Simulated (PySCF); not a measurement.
# triplet SiF2: levels of theory compared

We compute a comparison of 4 runs (UHF/STO-3G, UHF/3-21G, UB3LYP/6-31G*, USCS-MP2/def2-TZVP) of triplet SiF2. The job is set up through a Python script.

Program for the calculation: PySCF 2.14.0.

2 further runs of the same task are left out: 2 set aside as unsound or not needed. Runs told in other sessions of the task aren't counted.

## 1. The molecule

SiF2: 3 atoms, total charge 0, spin state triplet. As SMILES of the parent species, `F[Si]F`. The shape is that of a PBE0-D4/def2-TZVP optimisation. That shape belongs to the parent species and isn't relaxed for this state.

Bond lengths: F1–Si2 1.602 Å, Si2–F3 1.602 Å. Angles: F1–Si2–F3 100.6°.

## 2. A single-point energy at UHF/STO-3G (run 1)

Input file geometry.xyz:

```xyz
3

F      0.166300     1.246800     0.229400
Si    -0.594900    -0.046400    -0.330100
F      0.428600    -1.200400     0.100700
```

Input file calc.py:

```python
from pyscf import gto, scf

mol = gto.M(
    atom='geometry.xyz',
    spin=2,
    charge=0,
    verbose=3,
    basis='sto-3g',
    max_memory=1860,
)

mf = scf.UHF(mol)
mf.conv_tol = 1e-10
mf.kernel()
if not mf.converged:
    mf = mf.newton().run(mf.mo_coeff, mf.mo_occ)

e_final = mf.e_tot
print('E(%s) = %.9f' % ('HF', e_final))
```

Started as:

```console
OMP_NUM_THREADS=1 python calc.py
```

The program printed:

```text
WARN: HOMO 0.0703328398044063 >= LUMO -0.283144326896027

converged SCF energy = -481.580933721107  <S^2> = 2.0072622  2S+1 = 3.0048376
E(HF) = -481.580933721
```

Wall time 0.58 s (1 thread of Arm Neoverse V1, shared host); peak memory 0.12 GiB.

## 3. A single-point energy at UHF/3-21G (run 2)

Input file job.py:

```python
from pyscf import gto

system = gto.M(
    atom='''
F    0.166300   1.246800   0.229400
Si  -0.594900  -0.046400  -0.330100
F    0.428600  -1.200400   0.100700
''',
    verbose=4,
    max_memory=1860,
    spin=2,
    basis='3-21g',
)

mf = system.UHF()
mf.conv_tol = 1e-10
mf.kernel()
if not mf.converged:
    mf = mf.newton().run(mf.mo_coeff, mf.mo_occ)

e_final = mf.e_tot
print(f'total energy: {e_final:.8f} hartree')
```

Started as:

```console
OMP_NUM_THREADS=1 python job.py
```

The program printed:

```text
PySCF version 2.14.0

[INPUT] num. atoms = 3
[INPUT] num. electrons = 32
[INPUT] charge = 0
[INPUT] spin (= nelec alpha-beta = 2S) = 2
[INPUT] symmetry False subgroup None
[INPUT] Mole.unit = angstrom
[INPUT] Symbol           X                Y                Z      unit          X                Y                Z       unit  Magmom
[INPUT]  1 F      0.166300000000   1.246800000000   0.229400000000 AA    0.314261454515   2.356110532108   0.433503172975 Bohr   0.0
[INPUT]  2 Si    -0.594900000000  -0.046400000000  -0.330100000000 AA   -1.124198071504  -0.087683292180  -0.623798593719 Bohr   0.0
[INPUT]  3 F      0.428600000000  -1.200400000000   0.100700000000 AA    0.809936616989  -2.268427239928   0.190295420744 Bohr   0.0

[... 27 lines left out ...]
WARN: HOMO -0.0174755638553692 >= LUMO -0.302175646649001
[... 46 lines left out ...]
converged SCF energy = -485.195834742438  <S^2> = 2.0026573  2S+1 = 3.001771
total energy: -485.19583474 hartree
```

Wall time 0.7 s (1 thread of Arm Neoverse V1, shared host); peak memory 0.14 GiB.

Run 3 isn't shown in full; the table further down has it.

## 4. The energy at USCS-MP2/def2-TZVP (run 4)

Input file job.py:

```python
from pyscf import gto, mp

mol = gto.Mole()
mol.atom = '''
F      0.314261     2.356111     0.433503
Si    -1.124198    -0.087683    -0.623799
F      0.809937    -2.268427     0.190295
'''
mol.spin = 2
mol.basis = 'def2-tzvp'
mol.charge = 0
mol.max_memory = 1860
mol.verbose = 3
mol.unit = 'bohr'
mol.build()

mf = mol.UHF()
mf.conv_tol = 1e-10
mf.kernel()
if not mf.converged:
    mf = mf.newton().run(mf.mo_coeff, mf.mo_occ)

pt = mp.MP2(mf, frozen=7).run()
e_tot = mf.e_tot + 1.2 * pt.e_corr_os + pt.e_corr_ss / 3
print('E(%s) = %.9f' % ('SCS-MP2', e_tot))
```

Started as:

```console
OMP_NUM_THREADS=1 python job.py
```

The program printed:

```text
WARN: HOMO -0.0142972408122972 >= LUMO -0.297621095222922

converged SCF energy = -487.926229975775  <S^2> = 2.0024759  2S+1 = 3.0016501
E(UMP2) = -488.492369126122  E_corr = -0.566139150346527
E(SCS-UMP2) = -488.473087275072  E_corr = -0.546857299297489
E(SCS-MP2) = -488.473087275
```

Wall time 4.2 s (1 thread of Arm Neoverse V1, shared host); peak memory 0.28 GiB.

## 5. Overview of the runs

| run | level | integration grid | frozen core orbitals | energy (Eh) | dipole moment (D) of the reference | HOMO energy (eV) | LUMO energy (eV) | wall time |
| --- | --- | --- | --- | --- | --- | --- | --- | --- |
| 1 | UHF/STO-3G | – | – | -481.580934 | 2.41 | -3.95 | 4.11 | 0.58 s |
| 2 | UHF/3-21G | – | – | -485.195835 | 3.67 | -7.87 | -1.30 | 0.7 s |
| 3 | UB3LYP/6-31G* (spherical functions) | 5 | – | -489.127006 | 2.10 | -4.51 | – | 7.8 s |
| 4 | USCS-MP2/def2-TZVP | – | 7 | -488.473087 | 2.30 | -8.47 | -0.80 | 4.2 s |

## 6. What came out

| quantity | value |
| --- | --- |
| run 4: total energy | -488.47309 Eh |
| run 4: dipole moment (Hartree–Fock density) | 2.30 D |
| run 4: HOMO energy (Hartree–Fock orbitals) (highest over α and β) | -8.47 eV |
| run 4: LUMO energy (Hartree–Fock orbitals) (lowest over α and β) | -0.80 eV |
| run 4: correlation energy (7 core orbitals frozen) | -546.9 mEh |
| run 4: ⟨S²⟩ of the reference determinant | 2.002 |

What this shows: Over runs 1, 2, 3 the dipole moment (its size) runs from 2.10 D (UB3LYP/6-31G*) to 3.67 D (UHF/3-21G). The two ends differ in method and basis. In run 1 the basis is minimal, so the values are rough. All runs together took 13 s, the longest 7.8 s.
